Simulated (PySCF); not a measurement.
Molecule: SMILES FC(F)=C(F)Cl, C2ClF3.

Bonds (- single, = double, # triple, : aromatic): F1-C2 1.307 Å, C2-F3 1.305 Å, C2=C4 1.334 Å, C4-F5 1.320 Å, C4-Cl6 1.703 Å.

Spin–spin couplings on one PBE0-D3(BJ)/def2-SVP geometry, PySCF 2.14, gas phase, non-relativistic, equivalent pairs averaged; isotopes ¹³C, ¹⁹F; functional B3LYP.

Q: How do the couplings (Hz) change with the basis set? Times are CPU seconds on shared hosts with different chips, so compare them loosely. Far from the basis limit: pcJ-0, 6-31G*, cc-pVTZ, def2-TZVP.

A: 
```
    basis set  functions  ¹J(C4,F5)  ¹J(F1,C2)  ¹J(C2,F3)  ¹J(C2,C4)  ²J(F1,F3)  ²J(C2,F5)  ²J(F3,C4)  core-s
        pcJ-0         82     -526.5     -524.9     -511.5      124.7     -189.7        4.9        4.3     5.9
       6-31G*         88     -245.4     -237.6     -219.4      179.2       52.6       46.4       57.2     9.1
        pcJ-1        166     -379.3     -369.7     -358.4      189.8      -16.5       48.2       60.1      20
      cc-pVTZ        184     -360.2     -354.4     -342.1      245.3      -59.3       36.3       47.2      31
    def2-TZVP        192     -405.2     -398.5     -386.6      193.9      -59.1       45.3       58.0      20
aug-cc-pVTZ-J        298     -381.0     -375.4     -363.4      188.6      -28.2       47.6       60.2      40
        pcJ-2        309     -376.7     -371.1     -359.2      185.4      -25.9       48.3       60.8      44
```

The Fermi-contact term samples the wavefunction at the nucleus, which is why sets with added tight s functions (names with J) are made for couplings.

Hardware for the timed runs behind this: one thread of Arm Neoverse V1 (where recorded). Some machines were shared with other jobs.
